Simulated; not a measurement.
Geometry optimisation, RKS PBE0-D4/STO-3G.

The input (input.yaml):

```yaml
crystal:
  periodic: [false, false, false]
  atoms:
    - { symbol: C, position_ang: [-0.9625, -1.7116, 0.4301] }
    - { symbol: C, position_ang: [-0.0126, -0.5693, 0.5011] }
    - { symbol: C, position_ang: [1.0369, -0.4392, -0.5578] }
    - { symbol: C, position_ang: [0.0269, 0.5812, -0.492] }
    - { symbol: C, position_ang: [0.2269, 1.958, -0.0561] }
    - { symbol: H, position_ang: [-1.9227, -1.3705, 0.9538] }
    - { symbol: H, position_ang: [-0.5838, -2.5736, 0.8814] }
    - { symbol: H, position_ang: [-1.2444, -1.8819, -0.6233] }
    - { symbol: H, position_ang: [0.2636, -0.3309, 1.5719] }
    - { symbol: H, position_ang: [2.0613, -0.1405, -0.1924] }
    - { symbol: H, position_ang: [1.066, -1.1409, -1.3506] }
    - { symbol: H, position_ang: [-0.7706, 0.5513, -1.2614] }
    - { symbol: H, position_ang: [-0.7422, 2.4495, 0.327] }
    - { symbol: H, position_ang: [0.5577, 2.58, -0.8609] }
    - { symbol: H, position_ang: [0.9777, 1.9877, 0.7585] }
basis:
  gaussian: { orbitals: STO-3G }
hamiltonian:
  xc: pbe0
  dispersion: d4
relax:
  f_tol: 0.015
  max_steps: 40
```

Launched with:

```bash
$ dft run input.yaml --threads 1 --pin off --max-ram 2048MiB --backend cpu --events-out ev --progress --plain --runs-dir out
```

Q: Where does it end, and by what steps?

A: The forces met the threshold. Limits of this set-up: minimal basis. After 5 steps the energy has fallen by 0.678 eV; H6 moved furthest, 0.07 Å.

```
step  energy less start (eV)  largest force component (eV/Å)  accepted
   0                  0.0000                           4.811       yes
   1                 -0.6419                           0.982       yes
   2                 -0.6667                           0.185       yes
   3                 -0.6776                           0.069       yes
   4                 -0.6782                           0.032       yes
   5                 -0.6782                           0.015       yes
```

```xyz
15
Properties=species:S:1:pos:R:3
C -1.021 -1.705 0.430
C -0.001 -0.570 0.512
C 1.091 -0.437 -0.538
C -0.040 0.578 -0.489
C 0.226 2.012 -0.034
H -1.944 -1.437 0.961
H -0.619 -2.622 0.882
H -1.274 -1.919 -0.616
H 0.290 -0.297 1.532
H 2.082 -0.118 -0.207
H 1.101 -1.153 -1.363
H -0.790 0.487 -1.283
H -0.695 2.476 0.347
H 0.596 2.623 -0.869
H 0.977 2.030 0.765
```

The run took 18 s on 1 thread of Arm Neoverse V1, on a shared host, peak memory 0.1 GiB.
